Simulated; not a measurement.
PH4⁺, singlet: stretch scan

Starting geometry (PBE0/def2-TZVP stationary point for this spin, not checked as a minimum):

```xyz
5

P     0.0000    0.0000    0.0000
H     0.8072    0.8103    0.8085
H    -0.8110   -0.8062    0.8088
H    -0.8063    0.8070   -0.8126
H     0.8101   -0.8111   -0.8047
```

From there H3 moves along the line of the two atoms named below, all else staying in place; atoms are numbered as listed. Energies are in kcal/mol, counted from the starting geometry at the same level.

Basis 6-31G. Only valence electrons are correlated (noble-gas cores frozen). R marks a restricted (for open shells ROHF) determinant, U an unrestricted one.

Unrestricted rows (U) aren't spin-pure: their determinants' ⟨S²⟩ exceeds S(S+1) by up to 1.01, so they mix in states of higher spin. A value is left out where its run failed or describes another state than the reference as far as symmetry and spin tell, or, spin-broken singlets apart, can't be checked. So is a cluster or MP2 value whose T1 reaches 0.2, or 0.1 on a determinant over 1 eV above the lowest, or whose CCSD ends far below full CI on such a determinant.

Full CI is exact within this basis and frozen core; it isn't the basis-set limit. The frozen core follows each run's orbitals, which can shift R against U totals by a few meV.

```tsv
distance P1-H3 (Å)	full CI	unpaired electrons (full CI)	error RHF	error UHF	error UMP2	error RCCSD(T)	error CISDTQ	error RCCSDT(Q)
1.132	34.8	0.02	-3.0	-3.0	-1.0	0.0	0.0	0.0
1.264	8.0	0.02	-1.7	-1.7	-0.6	0.0	0.0	0.0
1.401	0.0	0.03	0.0	0.0	0.0	0.0	0.0	0.0
1.513	1.7	0.03	1.6	1.6	0.6	0.0	0.0	0.0
1.717	13.4	0.05	4.9	4.9	2.0	0.1	0.0	0.0
1.938	29.9	0.08	9.2	9.2	4.1	0.1	0.1	0.0
2.249	51.2	0.22	16.7	8.2	13.1	0.2	0.1	0.0
2.530	65.8	0.48	24.9	1.6	9.4	0.2*	0.2	0.0*
3.011	80.1	1.20	40.9	-7.4	1.9	-0.5*	0.4	0.0*
3.729	86.3	1.88	62.2	-11.8	-2.0	-6.0*	0.7	0.1*
4.819	87.4	2.02	78.7	-12.5	-2.6	–	0.9	–
```

An asterisk marks runs whose energy the program itself flagged as in doubt.

Unpaired electrons are Σ n²(2−n)² over natural occupations. Errors are those of relative energies. In total energy the starting point itself misses full CI by: RHF 57.9, UHF 57.9, UMP2 15.6, RCCSD(T) 0.2, CISDTQ 0.1, RCCSDT(Q) 0.0 kcal/mol.

Spread of the error over the points with a reference, to 4.819 Å (largest less smallest): RCCSDT(Q) 0.1 (10 of 11 points), CISDTQ 0.9, RCCSD(T) 6.2 (10 of 11 points), UMP2 15.6, UHF 21.6, RHF 81.7 kcal/mol.

Going outwards, the relative energy of RHF first misses by more than 1.0 kcal/mol at 1.513 Å.

Going outwards, the relative energy of UMP2 first misses by more than 1.0 kcal/mol at 1.717 Å.

RHF keeps both spins in the same orbitals, so it can't give open-shell fragments and ends 78.7 kcal/mol too high at 4.819 Å.

Timing: 262 timed runs behind this (inputs of 5 atoms) needed 0.12 to 26 s of wall time each (median 0.79 s), on one thread of Arm Neoverse V1. Of these: PBE/6-31G (11 runs), 0.33 to 1.7 s each; CCSD(T)/6-31G (16 runs), 0.18 to 0.72 s each; PBE0/6-31G (16 runs), 0.36 to 1.7 s each; CCSDT(Q)/6-31G (16 runs), 0.48 to 3 s each; CCSDTQ/6-31G (16 runs), 2.1 to 26 s each. Launch command: `dft run in.yaml --threads 1 --pin off --events-out ev --progress --plain --max-ram 2393MiB`. The times give a sense of scale, and aren't a controlled comparison. The hosts were shared, and the program was a development build.
